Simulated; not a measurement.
Molecule: BH, net charge 0, triplet state. This is an excited triplet: at this geometry the singlet lies 1.31 eV lower at CCSD(T)/CBS(aug-cc-pVTZ,aug-cc-pVQZ). 
Coordinates optimised at B3LYP-D3(BJ)/def2-TZVP:
```
B
H 1 1.1920
```
Charge 0, spin multiplicity 3.

Basis-set convergence of Hartree-Fock and MP2 correlation energies (hartree) with the program. Correlated levels leave the core frozen unless marked. UHF or UKS for open shells. No spin-orbit coupling. Non-relativistic.

| basis | functions | E(HF) | E(corr, MP2) |
|---|---|---|---|
| def2-SVP | 19 | -25.08902 | -0.03967 |
| def2-TZVPP | 45 | -25.11716 | -0.05010 |
| def2-QZVPP | 87 | -25.11823 | -0.05358 |

Extrapolating the two largest sets (X = 3 and 4) as X^-3: E(corr) = (64·(-0.05358) - 27·(-0.05010))/37 = -0.0561 Eh, an estimate of the basis-set limit. The largest set recovers 95.5 % of it, the smallest 70.7 %.
